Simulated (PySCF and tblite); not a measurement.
Results of a calculation; reference values are marked as such.
System: C4H8S, numbered as in [CH2:1]1[CH2:2][CH2:3][S:4][CH2:5]1.

Motion: inversion of the 5-membered ring (1–2–3–4–5). GFN2-xTB gives an electronic barrier of 2.5 kcal/mol.

What does PBE0/pcSseg-1 + D3(BJ), IEF-PCM chloroform give on B3LYP-D3(BJ)/def2-SVP geometries?

A barrier of 2.5 kcal/mol, 0.0 above the tight-binding barrier (from unrounded values) and, with GFN2-xTB thermal terms, ΔG‡(298 K) = 2.9 kcal/mol and k = 1×10¹¹ s⁻¹ (2 equivalent paths).

And the level of the geometries itself, B3LYP-D3(BJ)/def2-SVP?

2.5 kcal/mol.

Programs: tblite and PySCF.

Timing: the calculation behind this (13 atoms in its input) took 97 s of wall time on one thread of Intel Xeon Platinum 8488C, with a peak memory of 0.78 GiB. The host was shared, so the time is rough.
